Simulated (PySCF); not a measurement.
**C$_{3}$H$_{7}$NO$_{2}$: calculation and literature**

Bonds (- single, = double, # triple, : aromatic): C1-C2 1.518 Å, C2-C3 1.513 Å, C3-N4 1.499 Å, N4=O5 1.210 Å, N4-O6 1.209 Å. C1 carries H7, H8, H9; C2 carries H10, H11; C3 carries H12, H13. Formal charges: N4 +1, O6 -1.

PySCF calculation with shieldings: GIAO B97-2/pcSseg-2 and PBE0-D3(BJ)/def2-TZVP geometry; gas phase, non-relativistic Hamiltonian, equivalent nuclei averaged, a single conformation.

Reference values: measured (solution, not stated per compound (mostly CDCl3 or CCl4); Pretsch, Buehlmann, Badertscher, Structure Determination of Organic Compounds, 4th ed. (2009)).
```
   atoms  quantity  reference  computed  computed, scaled
      C3     δ ¹³C       77.4      80.9              76.0
      C2     δ ¹³C       21.2      25.8              22.9
      C1     δ ¹³C       10.8      13.1              10.5
 H12/H13      δ ¹H       4.28      4.19              4.08
 H10/H11      δ ¹H       2.01      2.01              2.03
H7/H8/H9      δ ¹H       1.03      0.94              1.02
```

Computed shifts are σ(ref) − σ with the named reference compound (TMS for H and C) calculated as an isolated molecule at the same level. The measured values may be among those fitted. Empirical linear scaling, fitted to shifts measured mostly in CDCl3 for H and C (δ vs TMS): ¹³C: δ = 176.83 − 0.965σ (rms 2.0 ppm, 507 shifts, 2.1 ppm with the 1 outlier that the fit left out); ¹H: δ = 29.81 − 0.938σ (rms 0.14 ppm, 293 shifts, 0.16 ppm with the 4 outliers that the fit left out). A few per cent of atoms miss by over 2 rms, more outside the fitted compound classes.

(1) How far are the unscaled ¹³C shifts from the references?

(2) How far are the unscaled ¹H shifts from the references?

## Answers

(1) Mean signed difference +3.47 ppm, mean absolute 3.47 ppm over 3 comparisons; the largest is +4.6 ppm at C2 (sp3 CH2).

(2) Mean signed difference -0.06 ppm, mean absolute 0.06 ppm over 3 comparisons; the largest is -0.09 ppm at H7/H8/H9 (hydrogen on a methyl carbon).

The B97-2/pcSseg-2 NMR shielding run behind this (13 atoms in its input) needed 38 s (wall time) on one thread of Arm Neoverse V1, with a peak memory of 1.3 GiB. The host was shared with other jobs, which can slow a run.
